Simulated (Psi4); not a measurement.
# MgH2 (SMILES [H][Mg][H]): PBE0/STO-3G (sweep point 1)

What is the energy change on altering one bond length of MgH2 at PBE0/STO-3G (sweep point 1)? 

The calculation is run with Psi4 1.11.

**1. The structure to begin with**

The species is MgH2 (3 atoms), meant as a singlet with charge 0. As SMILES, `[H][Mg][H]`. Geometry: a GFN2-xTB relaxation, a rough one for these elements and not checked as a minimum.

Bond lengths: Mg1–H2 1.630 Å, Mg1–H3 1.633 Å. Angles: H2–Mg1–H3 179.9°.

**2. The energy at PBE0/STO-3G (sweep point 1)**

File input.dat:

```
memory 1.6 GB

molecule molecule1 {
  0 1
  Mg     0.000850     0.000480     0.000960
  H     -0.017730    -0.021700     1.630720
  H      0.016880     0.021220    -1.631680
  units angstrom
  symmetry c1
}

set globals {
  puream true
  scf_type pk
  dft_radial_points 99
  dft_spherical_points 590
}

e_tot, wfn = energy('pbe0/STO-3G', return_wfn=True)
```

Command:

```sh
psi4 input.dat output.dat -n 1
```

output.dat (excerpt; [...] marks lines left out):

```text
[...]
  Running in c1 symmetry.
[...]
  Nuclear repulsion =    7.946907075330554
[...]
  Multiplicity = 1
[...]
  Nalpha       = 7
  Nbeta        = 7
[...]
    Number of basis functions: 11
[...]
   @RKS iter   1:  -198.53537573376468   -8.14777e-01   2.15549e-02 ADIIS/DIIS
[...]
   @RKS iter   5:  -198.59033064154579   -5.95312e-08   7.73021e-07 DIIS
[...]
    Orbital Energies [Eh]
    ---------------------
    Doubly Occupied:
       1A    -46.455227     2A     -3.000324     3A     -1.662758
       4A     -1.662758     5A     -1.649586     6A     -0.187723
       7A     -0.126745
[...]
  @RKS Final Energy:  -198.59033064154579
   => Energetics <=
    Nuclear Repulsion Energy =              7.9469070753305537
    One-Electron Energy =                -294.3578348032868917
    Two-Electron Energy =                 100.8125400910159328
    DFT Exchange-Correlation Energy =     -12.9919430046053961
    Empirical Dispersion Energy =           0.0000000000000000
    VV10 Nonlocal Energy =                  0.0000000000000000
    Total Energy =                       -198.5903306415457905
[...]
 Multipole Moments:
 ------------------------------------------------------------------------------------
     Multipole            Electronic (a.u.)      Nuclear  (a.u.)        Total (a.u.)
 ------------------------------------------------------------------------------------
 L = 1.  Multiply by 2.5417464519 to convert [e a0] to [Debye]
 Dipole X            :         -0.0051929            0.0025309           -0.0026620
 Dipole Y            :          0.0047637           -0.0024891            0.0022747
 Dipole Z            :          0.0000000           -0.0000000            0.0000000
 Magnitude           :                                                    0.0035014
[...]
```

Wall time 1.8 s (1 thread of AMD EPYC 9R45 (Zen 5), shared host); peak memory 0.25 GiB.

**3. The distorted shape at the same level**

File h2mg.dat:

```
memory 1600 mb

molecule {
  0 1
  Mg     0.015714     0.018224    -1.302818
  H     -0.017730    -0.021700     1.630720
  H      0.031744     0.038964    -2.935458
  symmetry c1
}

set {
  basis STO-3G
  puream true
  scf_type pk
  dft_radial_points 99
  dft_spherical_points 590
}

energy("pbe0")
```

Command:

```sh
psi4 h2mg.dat h2mg.out -n 1
```

h2mg.out (excerpt; [...] marks lines left out):

```text
[...]
  Running in c1 symmetry.
[...]
  Nuclear repulsion =    6.169179763085853
[...]
  Multiplicity = 1
[...]
  Nalpha       = 7
  Nbeta        = 7
[...]
    Number of basis functions: 11
[...]
   @RKS iter   1:  -198.21707188086580   -5.55971e-01   2.46788e-02 DIIS/ADIIS
[...]
   @RKS iter  10:  -198.40233842236827   -7.41835e-09   6.30157e-07 DIIS
[...]
    Orbital Energies [Eh]
    ---------------------
    Doubly Occupied:
       1A    -46.505891     2A     -3.050715     3A     -1.710669
       4A     -1.710669     5A     -1.701778     6A     -0.196117
       7A     -0.019605
[...]
  @RKS Final Energy:  -198.40233842236827
   => Energetics <=
    Nuclear Repulsion Energy =              6.1691797630858529
    One-Electron Energy =                -290.1489552567458077
    Two-Electron Energy =                  98.5329534077643672
    DFT Exchange-Correlation Energy =     -12.9555163364727211
    Empirical Dispersion Energy =           0.0000000000000000
    VV10 Nonlocal Energy =                  0.0000000000000000
    Total Energy =                       -198.4023384223683024
[...]
 Multipole Moments:
 ------------------------------------------------------------------------------------
     Multipole            Electronic (a.u.)      Nuclear  (a.u.)        Total (a.u.)
 ------------------------------------------------------------------------------------
 L = 1.  Multiply by 2.5417464519 to convert [e a0] to [Debye]
 Dipole X            :         -0.0401214            0.0212998           -0.0188217
 Dipole Y            :         -2.1184504            1.1243174           -0.9941330
 Dipole Z            :         -0.0000000            0.0000000           -0.0000000
 Magnitude           :                                                    0.9943111
[...]
```

Run time: 2.3 s. Hardware: 1 thread of AMD EPYC 9R45 (Zen 5), shared host; peak memory 0.25 GiB.

**4. Results**

At PBE0/STO-3G (sweep point 1):

```
                                                          quantity          value
                                         first shape: total energy  -198.59033 Eh
                                        first shape: dipole moment         0.01 D
                                          first shape: HOMO energy       -3.45 eV
                                          first shape: LUMO energy        8.10 eV
                                        first shape: HOMO–LUMO gap       11.55 eV
                                     distorted shape: total energy  -198.40234 Eh
                                    distorted shape: dipole moment         2.53 D
                                      distorted shape: HOMO energy       -0.53 eV
                                      distorted shape: LUMO energy        3.03 eV
                                    distorted shape: HOMO–LUMO gap        3.57 eV
energy change with the Mg1–H2 bond stretched from 1.630 to 2.934 Å       5.116 eV
```

In words: One bond (distorted shape) is far stretched, which a spin-restricted single reference describes badly; a broken-symmetry solution may lie lower. With the Mg1–H2 bond stretched from 1.630 to 2.934 Å the energy rises by 5.12 eV (494 kJ/mol). The first shape isn't relaxed at this level, so the change isn't measured from a minimum. A restricted reference can't describe the breaking bond well at this length. The minimal basis adds a large error of its own.
